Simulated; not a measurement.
**Elastic constant C44 of fluorite BaF2 at several levels of theory**

No measured value is used here.

```
level (code)     value (GPa)  cell (Å³/atom)
---------------  -----------  --------------
LDA            28.9           18.40
PBE             [?]           20.31
r²SCAN         26.2           19.80
HSE06          25.5           19.93
```

Fill in the missing entries.


- PBE, value (GPa): 23.2

Each level is taken at its own relaxed cell. Cutoffs differ between the levels. The program's density-functional and Hartree–Fock values are scalar-relativistic unless marked +SOC, with PAW data made under PBE.
